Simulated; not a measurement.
One arrangement of a pair

The pair of H2O (SMILES O, atoms 1–3) and OCS (SMILES O=C=S, atoms 4–6), both closed shells, in one local arrangement (a lower one may exist), relaxed at PBE0-D4/def2-TZVP:

```xyz
6
angstrom
O -0.0870 -0.2606 -1.5141
H -0.5544 0.0201 -2.3034
H 0.4665 0.4843 -1.2675
O 0.7956 0.8286 1.1597
C 0.1333 0.0108 1.6347
S -0.7540 -1.0834 2.2908
```

Program: an electronic-structure code. Basis: def2-TZVPPD, with def2-QZVPPD for the basis limit. Cores are frozen in the correlated methods. B3LYP uses VWN-RPA correlation. Extrapolation: Hartree–Fock as exp(−7.88 √X), correlation as X^−2.97. Interaction energies count from these two fragments, frozen as in the pair, with the counterpoise correction; negative means bound.

Q: What is the interaction energy by CCSD(T) at an estimated basis limit (MP2 extrapolated from triple and quadruple zeta, plus CCSD(T) − MP2 in triple zeta)? (An estimate is asked for; the value comes from the calculation.)

A: By the calculation: -1.82 kcal/mol. Hartree–Fock alone gives -0.69 kcal/mol at the basis limit. It counts from the two fragments frozen as in the pair.

The same quantity by other methods in triple zeta, and each one's difference from that estimate:
| method | E_int (kcal/mol) | difference |
| --- | --- | --- |
| PBE-D4 | -1.78 | 0.04 |
| revPBE-D4 | -1.55 | 0.28 |
| BLYP-D4 | -1.65 | 0.17 |
| r2SCAN-D4 | -1.92 | -0.10 |
| B97M-V | -1.76 | 0.06 |
| PBE0-D4 | -1.77 | 0.06 |
| B3LYP-D4 | -1.84 | -0.01 |
| HSE06-D4 | -1.76 | 0.07 |
| wB97X-V | -1.81 | 0.01 |
| wB97M-V | -1.79 | 0.03 |
| B2PLYP | -1.19 | 0.64 |
| HF | -0.68 | 1.14 |
| MP2 | -1.55 | 0.27 |
| CCSD | -1.44 | 0.38 |
| CCSD(T) | -1.62 | 0.21 |
Differences are method less estimate.

Q: Which atoms make the shortest contact between the fragments?

A: H3 and O4, 2.47 Å apart.

Basis-set superposition shift (counterpoise-corrected less uncorrected): CCSD(T) 0.34; MP2 0.33; HF 0.02; PBE0-D4 0.02; wB97M-V 0.02 kcal/mol.

No T1 diagnostic of these runs exceeds 0.021.

For scale, one of the runs: CCSD(T)/def2-TZVPPD, 202 basis functions, launched by `dft run in.yaml --threads 4 --pin off --events-out ev --progress --plain --max-ram 9574MiB`. Time: 27 s of wall clock on 4 CPU threads of an Arm Neoverse V2; the host was shared. Peak host memory: 2.6 GiB.
